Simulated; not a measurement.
Results of HSE06 (plane waves, PAW) for hcp Os.

The geometry is from r²SCAN and was not relaxed again under HSE06, which leaves forces of up to 0.45 eV/Å on the slab's atoms. The unreconstructed slab of the (0001) face has 6 atoms, two equal faces of 6.493 Å² each and an energy of -68312.4900 eV. A bulk cell of 2 atoms with the same orientation and in-plane k mesh has -22771.7467 eV. Energies are extrapolated to zero smearing.

Numerical settings: plane-wave cutoff 500 eV, 12×12×1 k mesh (along the axes of the cell as run), Fermi–Dirac smearing 0.1 eV, scalar-relativistic PAW data made under PBE.

Worked out: γ = (E_slab − N E_bulk per atom)/2A = [-68312.4900 − 6 × (-22771.7467/2)]/(2 × 6.493) = 0.2118 eV/Å². With 16.022 J/m² per eV/Å² this is 3.39 J/m², or 1.38 eV per surface cell and face.

Note: exact exchange on metals is sensitive to the k mesh and can open a false gap; the run warned that the count of filled bands differs between k points; the run warned that its SCF threshold was loose for the stress; the run warned that its exchange threshold was loose for the stress.
